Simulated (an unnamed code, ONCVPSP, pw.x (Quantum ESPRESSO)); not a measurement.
# protactinium (Pa): one change to the ONCV potential, in the atom and in the fcc crystal

protactinium, optimised norm-conserving Vanderbilt (ONCV), made with ONCVPSP 4.0.1.1 (patched build) (PBEsol, scalar-relativistic). Core [Xe] 4f14 5d10, reference 5f2 6s2 6p6 6d1 7s2. Waves: 6s+7s: rc 2.65 bohr, ncon 4, nbas 8, qcut 4.7 1/bohr, 2 projectors; 6p: rc 2.50 bohr, ncon 3, nbas 8, qcut 5 1/bohr, 2 projectors, debl 0.4 Ha; 6d: rc 3.45 bohr, ncon 3, nbas 8, qcut 5.4 1/bohr, 3 projectors, debl 3.1 Ha; 5f: rc 2.00 bohr, ncon 5, nbas 10, qcut 8.1 1/bohr, 2 projectors, debl 0.5 Ha. Local part: polynomial inside 2.00 bohr (lpopt 5, dvloc0 -1 Ha). Core correction: Teter function, fcfact 3.5, rcfact 1.45.

In the p channel the program set the typed energies aside and used -0.824, 0.250 Ha.

Change: all radii but the core radius scaled by about 1.30 (s 3.46, p 3.26, d 4.50, f 2.60 bohr); local potential polynomial inside 2.60 bohr (lpopt 5, dvloc0 -1 Ha).

Cutoffs, loose and tight: the cutoffs (Ha) at which the residual kinetic energy of the hardest occupied pseudo-wave falls to 1 and 0.1 mHa per electron. They do not see the model core or the augmentation charge, which bear on the density cutoff. Test errors are all-electron minus pseudo excitation energies from the reference, over the configurations 5f2 6s2 6p6 6d1 7s1; 5f2 6s2 6p6 6d1 7s0; 5f2 6s2 6p6 6d0 7s0; 5f1 6s2 6p6 6d2 7s1; variants that change the core or the reference have their own tests.

Crystal test: fcc Pa in pw.x 7.5, no spin, 12³ k-points, Fermi–Dirac smearing 0.01 Ry, cutoffs set for each file from its atomic test. The reference is all-electron LAPW (unnamed code) with the same functional, mesh and smearing; V0 and B0 come from Birch–Murnaghan fits to the pressures at five volumes. Errors are pseudo minus all-electron; Δ is the rms difference of the E(V) curves that follow from these fits, minima aligned, over ±6 % about the mean V0. Mesh and smearing are coarse, so the numbers serve the comparison and aren't converged zero-temperature values; the lattice is a test structure that the element need not adopt.

All-electron: a0 = 4.582 Å (V0 = 24.06 Å³/atom), B0 = 105.5 GPa.

Question: Does the change bring the crystal closer to the all-electron result?

Answer: The mean pressure error goes from +0.39 to -28.39 GPa, so the change moves the solid further from the all-electron pressures. At 80 % of its cutoff the pressure of the base moves by -0.96 GPa.

| quantity | base | changed |
| --- | --- | --- |
| outcome (atom) | generated, projector energies reset by the program | generated, projector energies reset by the program |
| cutoff, loose (atom) | 28 Ha | 23 Ha |
| cutoff, tight (atom) | 32 Ha | 26 Ha |
| bound ghosts (atom) | none | none |
| largest test error (meV) (atom) | +57 over the solved tests; 1 of 4 tests not solved or not reliable | +213 over the solved tests; 1 of 4 tests not solved or not reliable |
| cutoffs in pw.x (Ry) | 75/300 | 60/240 |
| a0 (Å) | 4.589 | – |
| a0 error (%) | +0.14 | – |
| B0 error (%) | -0.9 | – |
| Δ (meV/atom) | 2.3 | – |
| mean pressure error (GPa) | +0.39 | -28.39 |

A dash: not determined, or the minimum lies outside the volumes sampled.

Base: The largest radius (3.45 bohr) exceeds half the bond length (3.11 bohr), so the spheres overlap, which is one possible source of error among others. Atomic configuration tests: 1 of 4 tests not solved or not reliable. Changed file: The largest radius (4.50 bohr) exceeds half the bond length (3.11 bohr), so the spheres overlap, which is one possible source of error among others. This is a poor potential for the solid. The pseudo pressure rises with volume over part of the range, a mechanical instability. Atomic configuration tests: 1 of 4 tests not solved or not reliable.

Of two of the runs behind this (ONCVPSP), the shorter took 5.4 s of wall time and the longer 6.3 s, on one thread of Intel Xeon 6975P-C. Launch command: `oncvpsp.x < Pa.dat > Pa.out`. The machines were shared, so the times are rough.
